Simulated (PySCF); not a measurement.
PySCF input (HF/def2-TZVPD):

```python
from pyscf import gto, scf, dft

mol = gto.M(
    atom='''
    C    -0.00000000   -0.00000000   -0.59839493
    C     0.00000000    0.00000000    0.59839493
    H     0.00000000    0.00000000    1.66106699
    H    -0.00000000   -0.00000000   -1.66106699
    ''',
    basis='def2-tzvpd',
    charge=0,
    spin=0,
    verbose=4,
)

mf = scf.RHF(mol).density_fit(auxbasis='def2-universal-jkfit')
mf.conv_tol = 1e-9
mf.max_cycle = 100
mf.max_memory = 1500
mf.kernel()
if not mf.converged:
    mf = mf.newton()
    mf.kernel(mf.make_rdm1())
mf.analyze()
```

Output:

```
PySCF version 2.14.0

[INPUT] verbose = 4
[INPUT] num. atoms = 4
[INPUT] num. electrons = 14
[INPUT] charge = 0
[INPUT] spin (= nelec alpha-beta = 2S) = 0
[INPUT] symmetry False subgroup None
[INPUT] Mole.unit = angstrom
[INPUT] Symbol           X                Y                Z      unit          X                Y                Z       unit  Magmom
[INPUT]  1 C      0.000000000000   0.000000000000  -0.598394930000 AA    0.000000000000   0.000000000000  -1.130802532028 Bohr   0.0
[INPUT]  2 C      0.000000000000   0.000000000000   0.598394930000 AA    0.000000000000   0.000000000000   1.130802532028 Bohr   0.0
[INPUT]  3 H      0.000000000000   0.000000000000   1.661066990000 AA    0.000000000000   0.000000000000   3.138961685656 Bohr   0.0
[INPUT]  4 H      0.000000000000   0.000000000000  -1.661066990000 AA    0.000000000000   0.000000000000  -3.138961685656 Bohr   0.0

nuclear repulsion = 24.8632685341908
number of shells = 36
number of NR pGTOs = 126
number of NR cGTOs = 92
basis = def2-tzvpd
ecp = {}

******** <class 'pyscf.df.df_jk.DFRHF'> ********
method = DFRHF
initial guess = minao
damping factor = 0
level_shift factor = 0
DIIS = <class 'pyscf.scf.diis.CDIIS'>
diis_start_cycle = 1
diis_space = 8
diis_damp = 0
SCF conv_tol = 1e-09
SCF conv_tol_grad = None
SCF max_cycles = 100
direct_scf = False
Set gradient conv threshold to 3.16228e-05
Initial guess from minao.
******** <class 'pyscf.df.df.DF'> ********
auxbasis = def2-universal-jkfit
init E= -77.015888362199
  HOMO = -0.312498833691201  LUMO = 0.07048696144337  gap/eV = 10.42157
cycle= 1 E= -76.8296847122083  delta_E= 0.186  |g|= 0.245  |ddm|= 2.96
  HOMO = -0.412092837240383  LUMO = 0.073394248761712  gap/eV = 13.21078
cycle= 2 E= -76.8503882646221  delta_E= -0.0207  |g|= 0.0563  |ddm|= 0.598
  HOMO = -0.415448736422287  LUMO = 0.0736317320993386  gap/eV = 13.30856
cycle= 3 E= -76.8517519590401  delta_E= -0.00136  |g|= 0.0116  |ddm|= 0.578
  HOMO = -0.4111665562433  LUMO = 0.0737416872479585  gap/eV = 13.19503
cycle= 4 E= -76.8518005788392  delta_E= -4.86e-05  |g|= 0.00247  |ddm|= 0.141
  HOMO = -0.412306159920133  LUMO = 0.0736730852255466  gap/eV = 13.22417
cycle= 5 E= -76.8518023550103  delta_E= -1.78e-06  |g|= 0.000359  |ddm|= 0.00547
  HOMO = -0.412222185033129  LUMO = 0.0736703892143053  gap/eV = 13.22181
cycle= 6 E= -76.851802438933  delta_E= -8.39e-08  |g|= 9.39e-05  |ddm|= 0.00188
  HOMO = -0.412227990829017  LUMO = 0.0736684630335363  gap/eV = 13.22192
cycle= 7 E= -76.8518024440419  delta_E= -5.11e-09  |g|= 9.91e-06  |ddm|= 0.00155
  HOMO = -0.412226653911393  LUMO = 0.0736682587903556  gap/eV = 13.22187
cycle= 8 E= -76.8518024441158  delta_E= -7.39e-11  |g|= 1.1e-06  |ddm|= 8.47e-05
  HOMO = -0.412226578154582  LUMO = 0.0736682596406598  gap/eV = 13.22187
Extra cycle  E= -76.8518024441166  delta_E= -7.96e-13  |g|= 3.87e-07  |ddm|= 2.92e-05
converged SCF energy = -76.8518024441166
**** SCF Summaries ****
Total Energy =                         -76.851802444116558
Nuclear Repulsion Energy =              24.863268534190848
One-electron Energy =                 -151.867407767950624
Two-electron Energy =                   50.152336789643222
Two-electron Coulomb Energy =           61.141297151923837
DFT Exchange-Correlation Energy =      -10.988960362280615
HOMO-LUMO gap [eV] =                    13.221871996371624
**** MO energy ****
MO #1   energy= -11.2409288377495  occ= 2
MO #2   energy= -11.2369711258965  occ= 2
MO #3   energy= -1.03162656855297  occ= 2
MO #4   energy= -0.766206075804707 occ= 2
MO #5   energy= -0.681181022676089 occ= 2
MO #6   energy= -0.412226578154595 occ= 2
MO #7   energy= -0.412226578154582 occ= 2
MO #8   energy= 0.0736682596406598 occ= 0
MO #9   energy= 0.0902116623213853 occ= 0
MO #10  energy= 0.144291028416607  occ= 0
MO #11  energy= 0.14429102841662   occ= 0
MO #12  energy= 0.153554253196683  occ= 0
MO #13  energy= 0.21234269233524   occ= 0
MO #14  energy= 0.22979687518145   occ= 0
MO #15  energy= 0.229796875181478  occ= 0
MO #16  energy= 0.282925176660491  occ= 0
MO #17  energy= 0.282925176660496  occ= 0
MO #18  energy= 0.300762203150054  occ= 0
MO #19  energy= 0.320498833559976  occ= 0
MO #20  energy= 0.320498833559988  occ= 0
MO #21  energy= 0.332414613233927  occ= 0
MO #22  energy= 0.378378364751583  occ= 0
MO #23  energy= 0.378378364751587  occ= 0
MO #24  energy= 0.390574194238262  occ= 0
MO #25  energy= 0.393076959606481  occ= 0
MO #26  energy= 0.403241224672547  occ= 0
MO #27  energy= 0.403241224672692  occ= 0
MO #28  energy= 0.422922024984856  occ= 0
MO #29  energy= 0.422922024984902  occ= 0
MO #30  energy= 0.557035042875821  occ= 0
MO #31  energy= 0.557035042875927  occ= 0
MO #32  energy= 0.585000115083705  occ= 0
MO #33  energy= 0.639472340043405  occ= 0
MO #34  energy= 0.736616513982343  occ= 0
MO #35  energy= 0.750466743666345  occ= 0
MO #36  energy= 0.77519493309933   occ= 0
MO #37  energy= 0.775194933099593  occ= 0
MO #38  energy= 0.880037794475857  occ= 0
MO #39  energy= 0.949918070822512  occ= 0
MO #40  energy= 0.949918070822547  occ= 0
MO #41  energy= 1.00966980294743   occ= 0
MO #42  energy= 1.10784125820489   occ= 0
MO #43  energy= 1.10784125820492   occ= 0
MO #44  energy= 1.2248437595824    occ= 0
MO #45  energy= 1.23598806656434   occ= 0
MO #46  energy= 1.23598806656439   occ= 0
MO #47  energy= 1.36827495252993   occ= 0
MO #48  energy= 1.36827495253011   occ= 0
MO #49  energy= 1.54137096637017   occ= 0
MO #50  energy= 1.76715931032295   occ= 0
MO #51  energy= 1.76715931032297   occ= 0
MO #52  energy= 1.9062587120565    occ= 0
MO #53  energy= 1.96891960415463   occ= 0
MO #54  energy= 2.10255640813678   occ= 0
MO #55  energy= 2.11920961585754   occ= 0
MO #56  energy= 2.11920961585786   occ= 0
MO #57  energy= 2.2802748413921    occ= 0
MO #58  energy= 2.28027484139211   occ= 0
MO #59  energy= 2.33000508802921   occ= 0
MO #60  energy= 2.57153579047486   occ= 0
MO #61  energy= 2.73954141344852   occ= 0
MO #62  energy= 2.7395414134486    occ= 0
MO #63  energy= 2.81836726866868   occ= 0
MO #64  energy= 2.81836726866869   occ= 0
MO #65  energy= 2.82196482606184   occ= 0
MO #66  energy= 2.82196482606186   occ= 0
MO #67  energy= 2.9853926122086    occ= 0
MO #68  energy= 3.12496453842081   occ= 0
MO #69  energy= 3.12496453842084   occ= 0
MO #70  energy= 3.15011289226854   occ= 0
MO #71  energy= 3.24234704457426   occ= 0
MO #72  energy= 3.24234704457426   occ= 0
MO #73  energy= 3.24494494552357   occ= 0
MO #74  energy= 3.39539487975445   occ= 0
MO #75  energy= 3.39539487975452   occ= 0
MO #76  energy= 3.43441579320072   occ= 0
MO #77  energy= 3.43441579320075   occ= 0
MO #78  energy= 3.51184068365377   occ= 0
MO #79  energy= 3.51184068365379   occ= 0
MO #80  energy= 3.56326404945084   occ= 0
MO #81  energy= 3.93480692808425   occ= 0
MO #82  energy= 3.93480692808425   occ= 0
MO #83  energy= 4.14817892002499   occ= 0
MO #84  energy= 4.25246468467008   occ= 0
MO #85  energy= 4.25246468467009   occ= 0
MO #86  energy= 5.14437742178464   occ= 0
MO #87  energy= 5.14437742178467   occ= 0
MO #88  energy= 5.15219451296286   occ= 0
MO #89  energy= 5.41286930007787   occ= 0
MO #90  energy= 5.93773629069149   occ= 0
MO #91  energy= 23.3176430879139   occ= 0
MO #92  energy= 23.9754774766399   occ= 0
 ** Mulliken pop on meta-lowdin orthogonal AOs  **
 ** Mulliken pop  **
pop of  0 C 1s            1.99998
pop of  0 C 2s            0.98614
pop of  0 C 3s            0.00575
pop of  0 C 4s            0.00083
pop of  0 C 5s            0.00036
pop of  0 C 6s            0.00007
pop of  0 C 2px           0.99675
pop of  0 C 2py           0.99675
pop of  0 C 2pz           1.16523
pop of  0 C 3px           0.00082
pop of  0 C 3py           0.00082
pop of  0 C 3pz           0.00478
pop of  0 C 4px           0.00012
pop of  0 C 4py           0.00012
pop of  0 C 4pz           0.00226
pop of  0 C 3dxy          0.00000
pop of  0 C 3dyz          0.00146
pop of  0 C 3dz^2         0.00439
pop of  0 C 3dxz          0.00146
pop of  0 C 3dx2-y2       0.00000
pop of  0 C 4dxy          0.00000
pop of  0 C 4dyz          0.00023
pop of  0 C 4dz^2         0.00061
pop of  0 C 4dxz          0.00023
pop of  0 C 4dx2-y2       0.00000
pop of  0 C 5dxy          0.00000
pop of  0 C 5dyz          0.00000
pop of  0 C 5dz^2         0.00069
pop of  0 C 5dxz          0.00000
pop of  0 C 5dx2-y2       0.00000
pop of  0 C 4f-3          0.00000
pop of  0 C 4f-2          0.00000
pop of  0 C 4f-1          0.00031
pop of  0 C 4f+0          0.00299
pop of  0 C 4f+1          0.00031
pop of  0 C 4f+2          0.00000
pop of  0 C 4f+3          0.00000
pop of  1 C 1s            1.99998
pop of  1 C 2s            0.98614
pop of  1 C 3s            0.00575
pop of  1 C 4s            0.00083
pop of  1 C 5s            0.00036
pop of  1 C 6s            0.00007
pop of  1 C 2px           0.99675
pop of  1 C 2py           0.99675
pop of  1 C 2pz           1.16523
pop of  1 C 3px           0.00082
pop of  1 C 3py           0.00082
pop of  1 C 3pz           0.00478
pop of  1 C 4px           0.00012
pop of  1 C 4py           0.00012
pop of  1 C 4pz           0.00226
pop of  1 C 3dxy          0.00000
pop of  1 C 3dyz          0.00146
pop of  1 C 3dz^2         0.00439
pop of  1 C 3dxz          0.00146
pop of  1 C 3dx2-y2       0.00000
pop of  1 C 4dxy          0.00000
pop of  1 C 4dyz          0.00023
pop of  1 C 4dz^2         0.00061
pop of  1 C 4dxz          0.00023
pop of  1 C 4dx2-y2       0.00000
pop of  1 C 5dxy          0.00000
pop of  1 C 5dyz          0.00000
pop of  1 C 5dz^2         0.00069
pop of  1 C 5dxz          0.00000
pop of  1 C 5dx2-y2       0.00000
pop of  1 C 4f-3          0.00000
pop of  1 C 4f-2          0.00000
pop of  1 C 4f-1          0.00031
pop of  1 C 4f+0          0.00299
pop of  1 C 4f+1          0.00031
pop of  1 C 4f+2          0.00000
pop of  1 C 4f+3          0.00000
pop of  2 H 1s            0.81222
pop of  2 H 2s            0.00764
pop of  2 H 3s            0.00337
pop of  2 H 2px           0.00015
pop of  2 H 2py           0.00015
pop of  2 H 2pz           0.00164
pop of  2 H 3px           0.00014
pop of  2 H 3py           0.00014
pop of  2 H 3pz           0.00105
pop of  3 H 1s            0.81222
pop of  3 H 2s            0.00764
pop of  3 H 3s            0.00337
pop of  3 H 2px           0.00015
pop of  3 H 2py           0.00015
pop of  3 H 2pz           0.00164
pop of  3 H 3px           0.00014
pop of  3 H 3py           0.00014
pop of  3 H 3pz           0.00105
 ** Mulliken atomic charges  **
charge of    0C =     -0.17349
charge of    1C =     -0.17349
charge of    2H =      0.17349
charge of    3H =      0.17349
Dipole moment(X, Y, Z, Debye):  0.00000,  0.00000, -0.00000
```
